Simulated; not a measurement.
Molecular dynamics of CO + H2S

Input file:

```yaml
crystal:
  periodic: [false, false, false]
  atoms:
    - { symbol: S, position_ang: [0.533744, 0.181536, -1.967003] }
    - { symbol: H, position_ang: [-0.742152, -0.242681, -2.206565] }
    - { symbol: H, position_ang: [0.344424, 0.118025, -0.61367] }
    - { symbol: C, position_ang: [-0.006364, -0.005907, 1.825133] }
    - { symbol: O, position_ang: [-0.129652, -0.050872, 2.962205] }
basis:
  gaussian: { orbitals: cc-pVDZ }
hamiltonian:
  xc: pbe
  dispersion: d4
md:
  timestep: 1.0
  n_steps: 166
  ensemble: nvt_nose_hoover
  temperature: 300.0
  initial_velocities: maxwell_boltzmann
  seed: 984926
  nose_hoover: { tau: 3.0, chain_length: 1 }
scf:
  lower_state_search: "off"
```

Run as:

```bash
$ dft run input.yaml --threads 1 --pin off --max-ram 2048MiB --backend cpu --events-out ev --progress --plain --runs-dir out
```

It starts from a relaxed structure.

Output, in part (step lines, the closing report, with atoms numbered from 0):

```
md step     0: t =     0.00 fs  T =   300.0 K  F+E_penalty+E_count = -13943.41043681 eV  E_kin = 0.116334 eV  conserved = -13943.29410281 eV  (14 SCF iters)
[... lines left out ...]
Total energy: -13943.25919279 eV, -512.4053242544 hartree
Atom 0 at     0.554013     0.312925    -2.471117 Å, force     0.863753     0.193952     0.260967 eV/Å
Atom 1 at    -0.225018    -0.693272    -2.049736 Å, force    -0.492636    -0.482854     0.144792 eV/Å
Atom 2 at     1.571655    -0.146873    -1.639218 Å, force    -0.371748     0.285729    -0.397798 eV/Å
Atom 3 at    -0.052281    -0.793884     2.910080 Å, force    -0.452257     2.621861     0.696970 eV/Å
Atom 4 at    -0.245699     0.322481     3.212612 Å, force     0.452887    -2.618688    -0.704931 eV/Å
Dipole moment:     0.017226    -0.156411     0.179150 e Å
```

The steps, from the saved trajectory:

| time (fs) | T (K) | potential energy less start (eV) | conserved less start (meV/atom) |
| --- | --- | --- | --- |
| 0 | 300 | 0.000 | 0.00 |
| 5 | 308 | 0.031 | 0.24 |
| 10 | 264 | 0.049 | 0.36 |
| 15 | 283 | 0.032 | 0.17 |
| 20 | 309 | 0.065 | 0.33 |
| 25 | 306 | 0.062 | 0.18 |
| 30 | 323 | 0.055 | 0.12 |
| 35 | 245 | 0.107 | 0.53 |
| 40 | 270 | 0.094 | 0.36 |
| 45 | 351 | 0.074 | 0.15 |
| 50 | 269 | 0.108 | 0.35 |
| 55 | 322 | 0.094 | 0.24 |
| 60 | 315 | 0.103 | 0.37 |
| 65 | 197 | 0.130 | 0.53 |
| 70 | 357 | 0.092 | 0.17 |
| 75 | 361 | 0.099 | 0.20 |
| 80 | 221 | 0.125 | 0.40 |
| 85 | 348 | 0.104 | 0.30 |
| 90 | 269 | 0.132 | 0.49 |
| 95 | 244 | 0.122 | 0.33 |
| 100 | 421 | 0.083 | 0.02 |
| 105 | 264 | 0.131 | 0.38 |
| 110 | 248 | 0.137 | 0.46 |
| 115 | 358 | 0.108 | 0.27 |
| 120 | 239 | 0.135 | 0.39 |
| 125 | 351 | 0.114 | 0.17 |
| 130 | 382 | 0.100 | 0.11 |
| 135 | 179 | 0.151 | 0.53 |
| 140 | 336 | 0.136 | 0.41 |
| 145 | 365 | 0.106 | 0.14 |
| 150 | 215 | 0.133 | 0.30 |
| 155 | 428 | 0.118 | 0.20 |
| 160 | 302 | 0.124 | 0.33 |
| 165 | 154 | 0.151 | 0.50 |

The run went to its last step. The conserved energy stayed within 0.59 meV per atom of its start (net change 0.5 meV per atom), so the integration is sound. A run of 0.17 ps of so small a system gives no equilibrium averages.

The same pairs are bonded in the first frame and the last. Pairs count as bonded within 1.25 times the sum of covalent radii (0.12 Å more for H–H).

Last frame:

```xyz
5
Properties=species:S:1:pos:R:3
S 0.554 0.313 -2.471
H -0.225 -0.693 -2.050
H 1.572 -0.147 -1.639
C -0.052 -0.794 2.910
O -0.246 0.323 3.213
```

The run took 71 s on 1 thread of AMD EPYC 7B13 (Zen 3) (shared host), peak memory 0.1 GiB.
